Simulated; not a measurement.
## What a trial cell of Y3Au2 relaxes into

Theory: DFT PBE, scalar-relativistic, plane waves, PAW.

Y3Au2 was placed on the anti-tetradymite structure type (R-3m, No. 166), with Au in place of Bi, Y in place of Te, at a guessed volume.

The final relaxation ran on this input, with the default PAW datasets:

```yaml
crystal:
  lattice:
    - [1.9864335046, 1.1468679186, 10.4275705347]
    - [-1.9864335046, 1.1468679186, 10.4275705347]
    - [0.0, -2.2937358372, 10.4275705347]
  atoms:
    - { symbol: "Y", position: [0.0, 0.0, 0.0] }
    - { symbol: "Y", position: [0.2146283487, 0.2146283487, 0.2146283487] }
    - { symbol: "Y", position: [0.7853716513, 0.7853716513, 0.7853716513] }
    - { symbol: Au, position: [0.3937110235, 0.3937110235, 0.3937110235] }
    - { symbol: Au, position: [0.6062889765, 0.6062889765, 0.6062889765] }
basis:
  ecutwfc: 420
kpoints:
  mp_grid: { grid: [12, 12, 12] }
hamiltonian:
  xc: pbe
scf:
  occupations: { method: gaussian, width: 0.1 }
output:
  forces: true
  stress: true
  eigenvalues: true
relax:
  adjacent_minimum: "off"
  f_tol: 0.01
  max_steps: 80
  cell: { stress_tol: 0.05 }
```

Launched as:

```bash
dft run input.yaml --threads 1 --pin off --max-ram 2560MiB --backend cpu --events-out ev --progress --plain --runs-dir out
```

The run took 4.8 min on 1 thread of Intel(R) Xeon(R) Platinum 8488C (Sapphire Rapids) (shared host), peak memory 1 GiB.

The program printed at the end:

```
SCF converged after 5 iterations
Free energy (F): -37847.357211 eV
Harris-Foulkes:  -37847.357211 eV  (|F-HF|=7.28e-12)
Internal energy: -37847.322678 eV  (E = F + TS)
E sigma→0 (E₀):  -37847.339945 eV
Entropy (-TS):   -0.034532 eV (-6.906 meV/atom)
Fermi energy:    11.384787 eV
--- Per-component energies (eV) ---
  E_band       = -1104.216555
  E_kinetic    = 2121.684733
  E_local      = -8305.002058  (includes V_loc(G=0)·N_el)
  E_nonlocal   = 289.667119
  E_hartree    = 3409.265012
  E_xc         = -976.884568
  E_vxc        = -1148.567099  (∫ρ·V_xc dr)
  E_paw        = -27886.502093  (= ΣΔE_a)
  E_vpaw       = -880.532061  (= ΣTr[D̂ρ^β])
  E_aug_tail   = 0.002845  (compensation charges beyond the density's cutoff)
  E_ewald      = -6499.553670
  E_smearing   = -0.034532  (= −TS)
  E_closure    =  0.000000  (closes the sum)
  Σ components = -37847.357211   (vs F -37847.357211, Δ=0.00e0)
--- Forces (eV/Å), atoms counted from 1 ---
  atom   1  Y      0.00000000     0.00000000     0.00000000
  atom   2  Y      0.00000000     0.00000000     0.00124240
  atom   3  Y      0.00000000     0.00000000    -0.00124240
  atom   4  Au     0.00000000     0.00000000     0.00224755
  atom   5  Au     0.00000000     0.00000000    -0.00224755
  max |Σ_I F_I| component: 4.05e-18 eV/Å
--- Stress (GPa, compression-positive) ---
       -0.004229       0.000000       0.000000
        0.000000      -0.004229       0.000000
        0.000000       0.000000      -0.002333
  P = ⅓ Tr σ = -0.0036 GPa (-0.036 kbar)
--- Relaxed structure (6 steps of the walk, 5 accepted, 1 SCFs on fresh bases) ---
  F+E_penalty+E_count = -37847.35721090 eV   max|allowed force component| = 2.248e-3 eV/Å   (the final SCF, on the basis selected at the relaxed cell)
  cell:  # Å, volume = 142.1894 Å³
    - [1.971090, 1.138009, 10.564855]
    - [-1.971090, 1.138009, 10.564855]
    - [0.000000, -2.276019, 10.564855]
  atoms:
    - { symbol: Y, position: [0.000000, 0.000000, 0.000000] }
    - { symbol: Y, position: [0.214294, 0.214294, 0.214294] }
    - { symbol: Y, position: [0.785706, 0.785706, 0.785706] }
    - { symbol: Au, position: [0.393717, 0.393717, 0.393717] }
    - { symbol: Au, position: [0.606283, 0.606283, 0.606283] }
```

Total energies depend on the potentials used, so only differences within one code and one set of settings carry meaning.

The result has space group R-3m (No. 166). Y on Wyckoff site a (1 atom of the primitive cell) has 6 Au at 2.97 Å; around Y on Wyckoff site c (2 atoms of the primitive cell) lie 3 Au at 2.94 Å; Au is coordinated by 6 Y at 2.94–2.97 Å.

Against the elements it lies at -0.54 eV/atom. Energies over the elements count from the elements' standard structures at the same level, with no empirical corrections.

For metals, differences of a few meV/atom aren't resolved. Spin–orbit coupling is left out.

Symmetry constrained the relaxation, so the result can be a saddle point.